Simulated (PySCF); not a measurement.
**Question.** Give a PBE0-D3(BJ)/def2-SVP geometry of `Clc1cccs1` (2-chlorothiophene).

**Answer.** 
Z-matrix in Å and degrees, rows numbered from 1:
```
Cl
C   1  1.7109
C   2  1.3700  1  127.17
C   3  1.4235  2  111.67  1  -179.94
C   4  1.3689  3  112.93  2     0.06
S   5  1.7197  4  111.89  3    -0.10
H   3  1.0897  2  123.05  1     0.03
H   4  1.0907  3  123.79  2   179.95
H   5  1.0891  4  128.27  3   179.96
```

The 3 C–C bonds span 1.369 Å (C4–C5, aromatic) to 1.423 Å (C3–C4, aromatic), a spread of 0.054 Å. The 6 heavy atoms lie in one plane (0.001 Å rms). The 5-membered ring C2–C3–C4–C5–S6 has internal angles of 91.2° to 112.9° (sum 540°, against 540° for a flat polygon); it is planar, 0.00 Å rms from its mean plane, widest ring torsion 0°.

The calculation used PBE0-D3(BJ)/def2-SVP geometry optimisation, gas phase (PySCF 2.14.0).

Point group: Cs (tolerance 0.08 Å). Stationary, but not proved a minimum.

Cost: the PBE0-D3(BJ)/def2-SVP geometry optimisation behind this (9 atoms in its input) needed 27 s of wall time on one thread of Arm Neoverse V2, with a peak memory of 0.43 GiB. The host was shared with other jobs.
